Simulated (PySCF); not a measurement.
C3H7N.
Cartesian coordinates in Å at the GFN2-xTB level; atoms count from 1:
```xyz
11
C3H7N angstrom
C      1.7960    0.0304   -0.4283
C      0.7113    0.2015    0.3025
C     -0.5972   -0.4841    0.0554
N     -1.6794    0.4915    0.1134
H      2.7179    0.5423   -0.2107
H      1.8127   -0.6398   -1.2731
H      0.7040    0.8825    1.1418
H     -0.7764   -1.2081    0.8596
H     -0.5505   -1.0391   -0.8972
H     -2.5742    0.0376   -0.0344
H     -1.5587    1.1881   -0.6149
```

Method used: PBE0/pcSseg-1 in PySCF (dipole) on a GFN2-xTB geometry, gas phase.

Masses are those of the commonest isotopes; rigid-rotor values at the optimised geometry. The values belong to one conformer with, in the numbering `[CH2:1]=[CH:2][CH2:3][NH2:4]`, C1–C2–C3–N4 -133°, C2–C3–N4–H -179° and 62°.

Problem. Give the principal moments of inertia and the rotational constants in GHz.

Solution. Ia = 18.93, Ib = 118.18, Ic = 123.34 u·Å²; 505379 MHz·u·Å²/I gives 26690, 4277 and 4098 MHz, that is A = 26.690, B = 4.2765, C = 4.0976 GHz.

Problem. What kind of rotor is it?

Solution. A near-prolate asymmetric top: κ = (2 × 4277 − 26690 − 4098)/(26690 − 4098) = -0.98.

Problem. What does the inertial defect say?

Solution. Not planar: Δ = Ic − Ia − Ib = -13.77 u·Å². For a rigid frame Δ = −2 Σ m c², so Σ m c² = 6.89 u·Å² lies off the ab plane: 4.37 from hydrogen and 2.52 from heavier atoms. The atom farthest from that plane is 1.11 Å away.

Problem. Predict some low-J microwave lines.

Solution. The dipole components are |μa| = 0.25 D, |μb| = 0.91 D, |μc| = 0.96 D. Intensities carry the squares of the components, which stand as 0.07 : 0.90 : 1.00 (a : b : c). Some lines, for components of 0.1 D or more:

| type | branch | J(Ka,Kc) | MHz | lower level (cm⁻¹) |
| --- | --- | --- | --- | --- |
| a | Q | 2(1,1) ← 2(1,2) | 537 | 1.580 |
| a | R | 1(0,1) ← 0(0,0) | 8374 | 0.000 |
| a | R | 2(1,2) ← 1(1,1) | 16569 | 1.027 |
| a | R | 2(0,2) ← 1(0,1) | 16747 | 0.279 |
| c | Q | 2(1,2) ← 2(0,2) | 22236 | 0.838 |
| c | Q | 1(1,1) ← 1(0,1) | 22414 | 0.279 |
| b | Q | 1(1,0) ← 1(0,1) | 22593 | 0.279 |
| b | Q | 2(1,1) ← 2(0,2) | 22773 | 0.838 |
| b | R | 1(1,1) ← 0(0,0) | 30788 | 0.000 |
| c | R | 1(1,0) ← 0(0,0) | 30967 | 0.000 |
| b | R | 2(1,2) ← 1(0,1) | 38983 | 0.279 |
| c | R | 2(1,1) ← 1(0,1) | 39520 | 0.279 |
| c | Q | 2(2,1) ← 2(1,1) | 67241 | 1.598 |
| b | Q | 2(2,0) ← 2(1,1) | 67242 | 1.598 |
| b | Q | 2(2,1) ← 2(1,2) | 67778 | 1.580 |
| b | R | 2(2,1) ← 1(1,0) | 84168 | 1.033 |
| c | R | 2(2,0) ← 1(1,0) | 84169 | 1.033 |
| c | R | 2(2,1) ← 1(1,1) | 84347 | 1.027 |
| b | R | 2(2,0) ← 1(1,1) | 84348 | 1.027 |

Stationary, but not proved a minimum. These are rigid-rotor constants of the computed structure; measured ground-state constants (B0) also hold zero-point vibration. A rigid rotor knows nothing of inversion at nitrogen, which can split or shift real lines. Quadrupole hyperfine structure (14N) is left out.

Time: 5.4 s wall. Hardware: one thread of an Arm Neoverse V2, shared host. This is the PBE0/pcSseg-1 job that gave the dipole, with the shieldings it also computed.
